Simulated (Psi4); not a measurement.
# C3H5 (SMILES C=[C]C): U-wB97X-D/6-31G(d) (spherical functions, sweep point 6)

Aim: the vertical ionisation energy of C3H5 at U-wB97X-D/6-31G* (spherical functions, sweep point 6), from 2 runs. Input form: a Python script.

The results are computed with Psi4 1.11.

4 further runs of the same task are left out: 4 set aside as unsound or not needed.

### Step 1. The system as given

C3H5 has 8 atoms, charge 0, and is taken as a doublet. SMILES: `C=[C]C`. The shape is that of a PBE0-D4/def2-TZVP optimisation.

Bond lengths: C1–C2 1.305 Å, C2–C3 1.459 Å, C1–H4 1.086 Å, C1–H5 1.094 Å, C3–H6 1.100 Å, C3–H7 1.093 Å, C3–H8 1.094 Å. Angles: C1–C2–C3 140.5°, C2–C1–H4 122.4°, C2–C1–H5 121.3°, C2–C3–H6 111.0°, C2–C3–H7 111.2°, C2–C3–H8 111.2°, H4–C1–H5 116.4°, H6–C3–H7 108.0°, H6–C3–H8 107.9°, H7–C3–H8 107.4°.

### Step 2. The energy at U-wB97X-D/6-31G(d) (spherical functions, sweep point 6)

The input, c3h5.py:

```python
import psi4

psi4.set_memory(1600000000)
psi4.set_num_threads(1)
psi4.core.set_output_file('psi4.out', False)

molecule = psi4.geometry("""
0 2
C     -0.944900     0.679700    -0.871400
C     -0.231700    -0.311600    -0.412400
C      0.746600    -0.607400     0.629200
H     -1.620800     0.568300    -1.714200
H     -0.890800     1.674900    -0.420600
H      0.963600     0.287000     1.231000
H      1.687700    -0.960800     0.199000
H      0.382300    -1.387300     1.303800
symmetry c1
""")

psi4.set_options(dict(reference='uks', puream=True, scf_type='pk', dft_radial_points=99, dft_spherical_points=590, maxiter=150))

e, wfn = psi4.energy("wb97x-d/6-31G*", return_wfn=True)
print('E =', round(e, 9))
```

On the command line:

```sh
$ python c3h5.py
```

psi4.out:

```text
[...]
  Running in c1 symmetry.
[...]
  Nuclear repulsion =   64.073257866868332
[...]
  Multiplicity = 2
[...]
  Nalpha       = 12
  Nbeta        = 11
[...]
    Number of basis functions: 52
[...]
   @UKS iter   1:  -117.05289935197339   -6.11724e-01   8.88647e-03 ADIIS/DIIS
[...]
   @UKS iter  10:  -117.18012119299956   -1.59199e-07   8.12965e-07 DIIS
[...]
   @S^2 Observed:                7.630509293E-01
[...]
    Orbital Energies [Eh]
    ---------------------
    Alpha Occupied:
       1A    -10.308928     2A    -10.297370     3A    -10.278683
       4A     -0.889105     5A     -0.795919     6A     -0.617501
       7A     -0.538817     8A     -0.516178     9A     -0.510737
      10A     -0.474668    11A     -0.337691    12A     -0.286484
    Alpha Virtual:
      13A      0.107700    14A      0.198196    15A      0.235772
      16A      0.246684    17A      0.260018    18A      0.266872
      19A      0.345135    20A      0.458647    21A      0.564467
      22A      0.619509    23A      0.635216    24A      0.675743
      25A      0.720430    26A      0.767613    27A      0.776877
[...]
  @UKS Final Energy:  -117.18012119299956
   => Energetics <=
    Nuclear Repulsion Energy =             64.0732578668683317
    One-Electron Energy =                -282.8940101262456892
    Two-Electron Energy =                 113.9277147321887469
    DFT Exchange-Correlation Energy =     -12.2855684435236174
    Empirical Dispersion Energy =          -0.0015152222873486
    VV10 Nonlocal Energy =                  0.0000000000000000
    Total Energy =                       -117.1801211929995645
[...]
 Multipole Moments:
 ------------------------------------------------------------------------------------
     Multipole            Electronic (a.u.)      Nuclear  (a.u.)        Total (a.u.)
 ------------------------------------------------------------------------------------
 L = 1.  Multiply by 2.5417464519 to convert [e a0] to [Debye]
 Dipole X            :         -0.8129052            1.0186289            0.2057237
 Dipole Y            :         -0.4181677            0.4777359            0.0595682
 Dipole Z            :         -1.1234399            1.3897870            0.2663471
 Magnitude           :                                                    0.3417768
[...]
```

On the terminal:

```text
E = -117.180121193
```

Wall time 9.9 s (1 thread of Intel Xeon 6975P-C (Granite Rapids), shared host); peak memory 0.88 GiB.

### Step 3. The singlet cation at the same level

The input, run.py:

```python
import psi4

psi4.set_memory(1600000000)
psi4.set_num_threads(1)
psi4.core.set_output_file('run.log', False)

mol = psi4.geometry("""
1 1
C     -0.944900     0.679700    -0.871400
C     -0.231700    -0.311600    -0.412400
C      0.746600    -0.607400     0.629200
H     -1.620800     0.568300    -1.714200
H     -0.890800     1.674900    -0.420600
H      0.963600     0.287000     1.231000
H      1.687700    -0.960800     0.199000
H      0.382300    -1.387300     1.303800
symmetry c1
""")

psi4.set_options({
    'basis': '6-31G*',
    'puream': True,
    'scf_type': 'pk',
    'dft_radial_points': 99,
    'dft_spherical_points': 590,
})

e = psi4.energy('wb97x-d', molecule=mol)
print('E =', round(e, 9))
```

On the command line:

```sh
$ python run.py
```

run.log:

```text
[...]
  Running in c1 symmetry.
[...]
  Nuclear repulsion =   64.073257866868332
[...]
  Multiplicity = 1
[...]
  Nalpha       = 11
  Nbeta        = 11
[...]
    Number of basis functions: 52
[...]
   @RKS iter   1:  -116.78154528254608   -3.40370e-01   7.79786e-03 DIIS/ADIIS
[...]
   @RKS iter   9:  -116.86964527363634   -1.67705e-08   3.59881e-07 DIIS
[...]
    Orbital Energies [Eh]
    ---------------------
    Doubly Occupied:
       1A    -10.676359     2A    -10.572634     3A    -10.550875
       4A     -1.174363     5A     -1.068926     6A     -0.880888
       7A     -0.801888     8A     -0.789587     9A     -0.756095
      10A     -0.728376    11A     -0.618709
[...]
  @RKS Final Energy:  -116.86964527363634
   => Energetics <=
    Nuclear Repulsion Energy =             64.0732578668683317
    One-Electron Energy =                -276.4635059299822615
    Two-Electron Energy =                 107.5996647502282144
    DFT Exchange-Correlation Energy =     -12.0775467384632886
    Empirical Dispersion Energy =          -0.0015152222873486
    VV10 Nonlocal Energy =                  0.0000000000000000
    Total Energy =                       -116.8696452736363369
[...]
 Multipole Moments:
 ------------------------------------------------------------------------------------
     Multipole            Electronic (a.u.)      Nuclear  (a.u.)        Total (a.u.)
 ------------------------------------------------------------------------------------
 L = 1.  Multiply by 2.5417464519 to convert [e a0] to [Debye]
 Dipole X            :         -1.0858457            1.0186289           -0.0672168
 Dipole Y            :         -0.2719143            0.4777359            0.2058215
 Dipole Z            :         -1.3898294            1.3897870           -0.0000423
 Magnitude           :                                                    0.2165193
[...]
```

Standard output:

```text
E = -116.869645274
```

Wall time 6.6 s (1 thread of Intel Xeon 6975P-C (Granite Rapids), shared host); peak memory 0.87 GiB.

### Step 4. Results

At U-wB97X-D/6-31G* (spherical functions, sweep point 6):

```
                                          quantity          value
                        doublet C3H5: total energy  -117.18012 Eh
                       doublet C3H5: dipole moment         0.87 D
  doublet C3H5: HOMO energy (highest over α and β)       -7.80 eV
   doublet C3H5: LUMO energy (lowest over α and β)        0.69 eV
                   doublet C3H5: dispersion energy   -3.98 kJ/mol
                                doublet C3H5: ⟨S²⟩          0.763
                      singlet cation: total energy  -116.86965 Eh
                       singlet cation: HOMO energy      -16.84 eV
                       singlet cation: LUMO energy       -8.87 eV
                     singlet cation: HOMO–LUMO gap        7.96 eV
                 singlet cation: dispersion energy   -3.98 kJ/mol
vertical ionisation energy (to the singlet cation)       8.448 eV
```

In words: Removing an electron at fixed nuclei costs 8.45 eV (815 kJ/mol). Only the singlet of the ionised species was computed; a triplet could lie lower.
